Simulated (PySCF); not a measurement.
Isomers of C5H8O. Level of theory: PySCF 2.14.0, density-fitted response routines, TDDFT PBE0/def2-SVPD, vertical, gas phase, core orbitals frozen in the response. Geometries: GFN2-xTB; one conformer of each isolated species. Triplets are in the Tamm–Dancoff approximation.

A. `O=CCC1CC1`
B. `OC[C@@H]1[C@H]2C[C@@H]12`
C. `C=C=CCOC`

Lowest singlet levels (six at most, fewer where fewer were computed) with oscillator strengths:

1. 209 nm (f 0.000); 203 nm (f 0.001); 187 nm (f 0.016); 184 nm (f 0.022); 175 nm (f 0.037); 171 nm (f 0.008); T1 4.62 eV
2. 290 nm (f 0.000); 185 nm (f 0.004); 177 nm (f 0.015); 174 nm (f 0.022); 167 nm (f 0.041); 161 nm (f 0.002); T1 3.64 eV
3. 179 nm (f 0.005); 174 nm (f 0.013); 170 nm (f 0.010); 166 nm (f 0.052); 163 nm (f 0.045); 155 nm (f 0.021); T1 6.71 eV

Problem. Match each spectrum to its molecule.

Solution. 1 = C, 2 = A, 3 = B.
- A: S1 at 4.28 eV, HOMO→LUMO (97%); S1 has the pattern of n→π* at C=O; HOMO -7.35 and LUMO -0.73 eV.
- B: S1 at 6.91 eV, HOMO→LUMO (86%), HOMO-1→LUMO (12%); Löwdin shares by element: HOMO carbon 80% or more (atoms not listed hold the other 21%); LUMO hydrogen 33% or more, oxygen 28%, carbon 11% or more (atoms not listed hold the other 28%); HOMO -7.38 and LUMO 0.66 eV.
- C: S1 at 5.92 eV, HOMO-1→LUMO (41%), HOMO→LUMO+1 (32%), HOMO-2→LUMO+1 (9%); Löwdin shares by element: HOMO oxygen 42%, carbon 31% or more (atoms not listed hold the other 27%); LUMO carbon 74% or more (atoms not listed hold the other 26%); HOMO -7.41 and LUMO 0.17 eV.

Run times: 3 timed runs behind this (TDDFT PBE0/def2-SVPD; inputs of 14 atoms) needed 20 to 72 s of wall time each, on one thread of Intel Xeon Platinum 8259CL or Intel Xeon at 2.5 GHz (where recorded). Some hosts were shared with other jobs, which can slow a run.
